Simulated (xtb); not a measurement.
**GFN-FF run of C3H4P− (SMILES C#CC[PH-])**

What is the energy change on altering one bond length of C3H4P− at GFN-FF? 

Program for the calculation: xtb 6.7.1.

3 further runs of the same task are left out: 3 set aside as unsound or not needed.

### Step 1. The system as given

The species is C3H4P− (8 atoms), meant as a singlet with charge -1. SMILES: `C#CC[PH-]`. The shape is that of a GFN2-xTB optimisation. This is one conformer, not always the lowest.

Bond lengths: C1–C2 1.200 Å, C2–C3 1.434 Å, C3–P4 1.903 Å, C1–H5 1.050 Å, C3–H6 1.097 Å, C3–H7 1.097 Å, P4–H8 1.369 Å. Angles: C1–C2–C3 179.6°, C2–C3–P4 112.1°, C2–C1–H5 178.3°, C2–C3–H6 109.6°, C2–C3–H7 109.5°, P4–C3–H6 108.2°, P4–C3–H7 108.3°, C3–P4–H8 90.8°, H6–C3–H7 109.0°.

### Step 2. Energy and forces at GFN-FF

Contents of struc.tmol:

```
$coord
     -1.586217211750      2.996104078810     -2.097860559992  c
     -0.467329270620      1.463196041036     -0.857633304400  c
      0.853702674061     -0.375847628927      0.629694539248  c
     -0.941499349811     -3.485165199864      0.848581516263  p
     -2.603475681897      4.294742768914     -3.200855904414  h
      1.127070455249      0.352396127720      2.551716083343  h
      2.707070468049     -0.752432251042     -0.220342066131  h
      0.910696813980     -4.492993936649      2.346699696083  h
$end
```

Command:

```sh
$ xtb struc.tmol --grad --gff --chrg -1 > struc.out
```

Standard output:

```text
* xtb version 6.7.1
   ID    Z sym.   atoms
    1    6 c      1-3
    2   15 p      4
    3    1 h      5-8

           -------------------------------------------------
          |                Calculation Setup                |
           -------------------------------------------------

          program call               : xtb struc.tmol --grad --gff --chrg -1
          coordinate file            : struc.tmol
          omp threads                :                     1

          ==================== Thresholds ====================
          CN  :   150.00000
          rep :   500.00000
          disp:  2500.00000
          HB1 :   250.00000
          HB2 :   450.00000

          Pauling EN used:
          Z : 1  EN :  2.20
          Z : 6  EN :  2.55
          Z :15  EN :  2.19
          electric field strengths (au): 0.000

           -------------------------------------------------
          |           Force Field Initialization            |
           -------------------------------------------------

          distances ...
          ----------------------------------------
          generating topology and atomic info file ...
          pair mat ...
          computing topology distances matrix with Floyd-Warshall algo ...
          making topology EEQ charges ...
          #fragments for EEQ constrain: 1
          ----------------------------------------
          generating topology and atomic info file ...
          pair mat ...
          computing topology distances matrix with Floyd-Warshall algo ...
          making topology EEQ charges ...
          #fragments for EEQ constrain: 1
          rings ...
          # BATM   22
          # H in HB   1

  atom   neighbors  erfCN metchar sp-hybrid imet pi  qest     coordinates
    1  c       2    1.92   0.00         1    0    1  -0.159   -1.586217    2.996104   -2.097861
    2  c       2    2.00   0.00         1    0    1  -0.151   -0.467329    1.463196   -0.857633
    3  c       4    3.49   0.00         3    0    0  -0.020    0.853703   -0.375848    0.629695
    4  p       2    2.00   0.02         2    0    0  -0.235   -0.941499   -3.485165    0.848582
    5  h       1    0.98   0.00         0    0    0  -0.103   -2.603476    4.294743   -3.200856
    6  h       1    0.97   0.01         0    0    0  -0.110    1.127070    0.352396    2.551716
    7  h       1    0.97   0.01         0    0    0  -0.110    2.707070   -0.752432   -0.220342
    8  h       1    0.98   0.00         0    0    0  -0.110    0.910697   -4.492994    2.346700

          #atoms :   8
          #bonds :   7
          #angl  :   9
          #tors  :   3
          #nmol  :   1
          #optfrag :   1
           -------------------------------------------------
          |                   G F N - F F                   |
          |          A general generic force-field          |
          |                  Version 1.0.3                  |
           -------------------------------------------------
          Number of HB bonds (bound hydrogen)     6
          Number of HB bonds (unbound hydrogen)   12
          Number of XB bonds                      0

 E+G (total)                   0 d,  0 h,  0 min,  0.000 sec
 distance/D3 list               ...        0 min,  0.000 sec (  0.984%)
 non bonded repulsion           ...        0 min,  0.000 sec ( 14.792%)
 dCN                            ...        0 min,  0.000 sec (  3.851%)
 EEQ energy and q               ...        0 min,  0.000 sec (  8.991%)
 D3                             ...        0 min,  0.000 sec ( 11.475%)
 EEQ gradient                   ...        0 min,  0.000 sec (  2.478%)
 bonds                          ...        0 min,  0.000 sec (  8.644%)
 bend and torsion               ...        0 min,  0.000 sec ( 17.323%)
 bonded ATM                     ...        0 min,  0.000 sec (  7.218%)
 HB/XB (incl list setup)        ...        0 min,  0.000 sec ( 16.342%)

         :::::::::::::::::::::::::::::::::::::::::::::::::::::
         ::                     SUMMARY                     ::
         :::::::::::::::::::::::::::::::::::::::::::::::::::::
         :: total energy              -2.406293800294 Eh    ::
         :: gradient norm              0.066444870032 Eh/a0 ::
         ::.................................................::
         :: bond energy               -1.404256747310 Eh    ::
         :: angle energy               0.004130208456 Eh    ::
         :: torsion energy             0.000284227890 Eh    ::
         :: repulsion energy           0.079618601734 Eh    ::
         :: electrostat energy        -1.083160441102 Eh    ::
         :: dispersion energy         -0.004018906168 Eh    ::
         :: HB energy                  0.000000000000 Eh    ::
         :: XB energy                  0.000000000000 Eh    ::
         :: bonded atm energy          0.001109256206 Eh    ::
         :: external energy            0.000000000000 Eh    ::
         :: add. restraining           0.000000000000 Eh    ::
         :: total charge              -1.000000000000 e     ::
         :::::::::::::::::::::::::::::::::::::::::::::::::::::

           -------------------------------------------------
          |                Property Printout                |
           -------------------------------------------------

molecular dipole:
                 x           y           z       tot (Debye)
 q only:        0.383       0.290       0.104       1.249

           -------------------------------------------------
          | TOTAL ENERGY               -2.406293800294 Eh   |
          | GRADIENT NORM               0.066444870032 Eh/α |
           -------------------------------------------------
########################################################################
[WARNING] Runtime exception occurred
-1- gfnff_setup: Could not read topology file.
########################################################################

------------------------------------------------------------------------
------------------------------------------------------------------------
 total:
 * wall-time:     0 d,  0 h,  0 min,  0.003 sec
 *  cpu-time:     0 d,  0 h,  0 min,  0.003 sec
 * ratio c/w:     1.000 speedup
 SCF:
 * wall-time:     0 d,  0 h,  0 min,  0.000 sec
 *  cpu-time:     0 d,  0 h,  0 min,  0.000 sec
 * ratio c/w:     1.000 speedup
```

Standard error:

```text
normal termination of xtb
```

Wall time 0.022 s (1 thread of Intel Xeon Platinum 8259CL at 2.50GHz (Skylake/Cascade Lake), shared host).

### Step 3. The distorted shape, same level

Contents of start.xyz:

```xyz
8
C3H4P
C     -1.13545     1.99108    -1.43831
C     -0.24730     0.77429    -0.45384
C      0.45176    -0.19889     0.33322
P     -0.49822    -1.84427     0.44905
H     -1.67376     2.67829    -2.02199
H      0.59642     0.18648     1.35031
H      1.43252    -0.39817    -0.11660
H      0.48192    -2.37759     1.24182
```

Command:

```sh
$ xtb start.xyz --chrg -1 --grad --gff --parallel 1 > start.out
```

Standard output:

```text
* xtb version 6.7.1
   ID    Z sym.   atoms
    1    6 C      1-3
    2   15 P      4
    3    1 H      5-8

           -------------------------------------------------
          |                Calculation Setup                |
           -------------------------------------------------

          program call               : xtb start.xyz --chrg -1 --grad --gff --parallel 1
          coordinate file            : start.xyz
          omp threads                :                     1

          ==================== Thresholds ====================
          CN  :   150.00000
          rep :   500.00000
          disp:  2500.00000
          HB1 :   250.00000
          HB2 :   450.00000

          Pauling EN used:
          Z : 1  EN :  2.20
          Z : 6  EN :  2.55
          Z :15  EN :  2.19
          electric field strengths (au): 0.000

           -------------------------------------------------
          |           Force Field Initialization            |
           -------------------------------------------------

          distances ...
          ----------------------------------------
          generating topology and atomic info file ...
          pair mat ...
          computing topology distances matrix with Floyd-Warshall algo ...
          making topology EEQ charges ...
          #fragments for EEQ constrain: 1
          ----------------------------------------
          generating topology and atomic info file ...
          pair mat ...
          computing topology distances matrix with Floyd-Warshall algo ...
          making topology EEQ charges ...
          #fragments for EEQ constrain: 1
          rings ...
          # BATM   22
          # H in HB   1

  atom   neighbors  erfCN metchar sp-hybrid imet pi  qest     coordinates
    1  C       2    1.79   0.00         1    0    1  -0.159   -2.145690    3.762596   -2.718012
    2  C       2    1.87   0.00         1    0    1  -0.151   -0.467329    1.463196   -0.857633
    3  C       4    3.49   0.00         3    0    0  -0.020    0.853703   -0.375848    0.629695
    4  P       2    2.00   0.02         2    0    0  -0.235   -0.941499   -3.485165    0.848582
    5  H       1    0.98   0.00         0    0    0  -0.103   -3.162948    5.061235   -3.821007
    6  H       1    0.97   0.01         0    0    0  -0.110    1.127070    0.352396    2.551716
    7  H       1    0.97   0.01         0    0    0  -0.110    2.707070   -0.752432   -0.220342
    8  H       1    0.98   0.00         0    0    0  -0.110    0.910697   -4.492994    2.346700

          #atoms :   8
          #bonds :   7
          #angl  :   9
          #tors  :   3
          #nmol  :   1
          #optfrag :   1
           -------------------------------------------------
          |                   G F N - F F                   |
          |          A general generic force-field          |
          |                  Version 1.0.3                  |
           -------------------------------------------------
          Number of HB bonds (bound hydrogen)     6
          Number of HB bonds (unbound hydrogen)   12
          Number of XB bonds                      0

 E+G (total)                   0 d,  0 h,  0 min,  0.000 sec
 distance/D3 list               ...        0 min,  0.000 sec (  0.936%)
 non bonded repulsion           ...        0 min,  0.000 sec ( 14.301%)
 dCN                            ...        0 min,  0.000 sec (  3.787%)
 EEQ energy and q               ...        0 min,  0.000 sec ( 11.795%)
 D3                             ...        0 min,  0.000 sec ( 11.302%)
 EEQ gradient                   ...        0 min,  0.000 sec (  2.627%)
 bonds                          ...        0 min,  0.000 sec (  8.211%)
 bend and torsion               ...        0 min,  0.000 sec (  7.744%)
 bonded ATM                     ...        0 min,  0.000 sec (  5.235%)
 HB/XB (incl list setup)        ...        0 min,  0.000 sec ( 17.114%)

         :::::::::::::::::::::::::::::::::::::::::::::::::::::
         ::                     SUMMARY                     ::
         :::::::::::::::::::::::::::::::::::::::::::::::::::::
         :: total energy              -2.136878812372 Eh    ::
         :: gradient norm              0.417135516283 Eh/a0 ::
         ::.................................................::
         :: bond energy               -1.092214010551 Eh    ::
         :: angle energy               0.004120939845 Eh    ::
         :: torsion energy             0.000284227890 Eh    ::
         :: repulsion energy           0.044562775381 Eh    ::
         :: electrostat energy        -1.090098466621 Eh    ::
         :: dispersion energy         -0.003758615646 Eh    ::
         :: HB energy                 -0.000000000001 Eh    ::
         :: XB energy                  0.000000000000 Eh    ::
         :: bonded atm energy          0.000224337330 Eh    ::
         :: external energy            0.000000000000 Eh    ::
         :: add. restraining           0.000000000000 Eh    ::
         :: total charge              -1.000000000000 e     ::
         :::::::::::::::::::::::::::::::::::::::::::::::::::::

           -------------------------------------------------
          |                Property Printout                |
           -------------------------------------------------

molecular dipole:
                 x           y           z       tot (Debye)
 q only:        0.582      -0.061       0.356       1.740

           -------------------------------------------------
          | TOTAL ENERGY               -2.136878812372 Eh   |
          | GRADIENT NORM               0.417135516283 Eh/α |
           -------------------------------------------------
########################################################################
[WARNING] Runtime exception occurred
-1- gfnff_setup: Could not read topology file.
########################################################################

------------------------------------------------------------------------
------------------------------------------------------------------------
 total:
 * wall-time:     0 d,  0 h,  0 min,  0.002 sec
 *  cpu-time:     0 d,  0 h,  0 min,  0.002 sec
 * ratio c/w:     1.000 speedup
 SCF:
 * wall-time:     0 d,  0 h,  0 min,  0.000 sec
 *  cpu-time:     0 d,  0 h,  0 min,  0.000 sec
 * ratio c/w:     0.998 speedup
```

Standard error:

```text
normal termination of xtb
```

It took 0.022 s on 1 thread of Intel Xeon Platinum 8259CL at 2.50GHz (Skylake/Cascade Lake), shared host.

### Step 4. Results

At GFN-FF:

| quantity | value |
| --- | --- |
| first shape: steric energy (arbitrary zero) | -2.40629 Eh |
| first shape: dispersion energy | -10.55 kJ/mol |
| first shape: largest force on an atom | 2.231 eV/Å |
| distorted shape: steric energy (arbitrary zero) | -2.13688 Eh |
| distorted shape: dispersion energy | -9.87 kJ/mol |
| distorted shape: largest force on an atom | 15.933 eV/Å |
| energy change with the C1–C2 bond stretched from 1.200 to 1.800 Å | 7.331 eV |

In words: With the C1–C2 bond stretched from 1.200 to 1.800 Å the energy rises by 7.33 eV (169 kcal/mol). The first shape isn't relaxed at this level, so the change isn't measured from a minimum. The largest force (first shape) is 2.23 eV/Å: the shape isn't a stationary point for this species at this level.
